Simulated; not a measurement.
# Molecular dynamics, step by step

CHNO$_{2}$S (SMILES C#N.O=S=O), singlet, PBE0-D4/def2-SVP. Settings (timestep in fs, temperature in K; T counts 12 degrees of freedom):

```yaml
hamiltonian: {xc: pbe0, dispersion: d4}
md: {n_steps: 80, timestep: 0.75, temperature: 300, ensemble: nvt_nose_hoover, seed: 138, initial_velocities: maxwell_boltzmann}
```

Start (the SMILES describes the start alone):

```
6
angstrom
C -0.0953 0.2677 -2.0470
N 0.0051 -0.2977 -1.0574
H -0.1892 0.7970 -2.9712
O -1.1533 -0.1681 2.1285
S 0.1452 -0.7232 1.8902
O 1.2875 0.1243 2.0570
```

```tsv
step	time (fs)	potential energy less the start (meV)	kinetic energy (meV)	T (K)
0	0.00	0.0	155.1	300
5	3.75	18.0	137.8	266
10	7.50	-8.5	163.6	316
15	11.25	49.4	106.4	206
20	15.00	47.2	108.3	209
25	18.75	37.7	118.4	229
30	22.50	0.8	155.1	300
35	26.25	35.7	121.1	234
40	30.00	20.0	136.8	265
45	33.75	7.5	150.0	290
50	37.50	23.9	134.2	259
55	41.25	75.7	83.1	161
60	45.00	65.1	94.0	182
65	48.75	44.0	115.7	224
70	52.50	56.4	104.4	202
75	56.25	74.2	87.6	169
80	60.00	34.9	127.7	247
```

Step 25, positions (Å) and forces (eV/Å):

```json
{"atom": "C1", "x": "-0.158", "y": "0.272", "z": "-1.984", "Fx": "-0.417", "Fy": "1.083", "Fz": "-1.557"}
{"atom": "N2", "x": "0.062", "y": "-0.358", "z": "-1.068", "Fx": "0.521", "Fy": "-1.421", "Fz": "2.117"}
{"atom": "H3", "x": "-0.380", "y": "0.867", "z": "-2.838", "Fx": "-0.108", "Fy": "0.356", "Fz": "-0.535"}
{"atom": "O4", "x": "-1.155", "y": "-0.116", "z": "2.124", "Fx": "0.730", "Fy": "-0.950", "Fz": "-0.455"}
{"atom": "S5", "x": "0.153", "y": "-0.732", "z": "1.823", "Fx": "-0.841", "Fy": "1.544", "Fz": "0.720"}
{"atom": "O6", "x": "1.284", "y": "0.136", "z": "2.149", "Fx": "0.115", "Fy": "-0.611", "Fz": "-0.291"}
```

Step 40, positions (Å) and forces (eV/Å):

| atom | x | y | z | Fx | Fy | Fz |
| --- | --- | --- | --- | --- | --- | --- |
| C1 | -0.203 | 0.276 | -1.944 | -0.238 | 0.771 | -1.116 |
| N2 | 0.098 | -0.393 | -1.072 | 0.388 | -0.965 | 1.363 |
| H3 | -0.444 | 0.894 | -2.783 | -0.161 | 0.245 | -0.286 |
| O4 | -1.146 | -0.144 | 2.095 | -1.838 | 0.793 | 0.335 |
| S5 | 0.144 | -0.683 | 1.806 | 1.024 | -1.424 | -0.496 |
| O6 | 1.299 | 0.092 | 2.183 | 0.825 | 0.580 | 0.201 |

Step 75, positions (Å) and forces (eV/Å):

```tsv
atom	x	y	z	Fx	Fy	Fz
C1	-0.289	0.284	-1.870	0.774	-1.432	1.580
N2	0.174	-0.458	-1.089	-0.895	1.582	-1.735
H3	-0.756	0.970	-2.568	0.110	-0.081	0.033
O4	-1.160	-0.139	2.037	-1.685	1.093	0.492
S5	0.150	-0.639	1.770	1.056	-2.030	-0.833
O6	1.319	0.044	2.259	0.641	0.868	0.462
```

Last step (80):

C1  (-0.297, 0.272, -1.844)
N2  (0.178, -0.451, -1.109)
H3  (-0.768, 0.955, -2.526)
O4  (-1.159, -0.124, 2.034)
S5  (0.155, -0.647, 1.762)
O6  (1.310, 0.048, 2.273)
(Å)

The run took about 57 s on 4 CPU threads of an Arm Neoverse V1 (shared host).
